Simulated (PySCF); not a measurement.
Cartesian coordinates (Å):
```xyz
1

F      0.0000     0.0000     0.0000
```
Charge 0, spin multiplicity 2.

**Question.** Estimate the highest occupied spin orbital and total energy that TPSS-D3(BJ)/def2-TZVP run with PySCF returns for this input.

**Answer.** 
* **highest occupied spin orbital**: -10.34 eV
* **total energy**: -99.7731 Ha
